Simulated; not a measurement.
Chalcopyrite AgGaSe₂, treated with revPBE (PAW).

Settings: plane-wave cutoff 520 eV, 8×8×8 k mesh, Fermi–Dirac smearing 0.01 eV, no spin polarisation, scalar-relativistic PAW data made under PBE.

Equation-of-state points:

```tsv
V (Å³/atom)	E − E_lowest (meV/atom)	P (GPa)
25.477	6.47	2.026
26.007	1.57	0.955
26.538	0.00	0.008
27.069	1.39	-0.830
27.600	5.42	-1.580
```

**Question.** Fit the third-order Birch–Murnaghan equation and give B0 and B′.

**Answer.** V0 = 26.543 Å³/atom, B0 = 44.6 GPa, B′ = 5.0 (fit to the energies at full precision).

Shape and atoms are relaxed at each volume.

Note: the bulk modulus comes from volumes at which shape and atoms were relaxed.
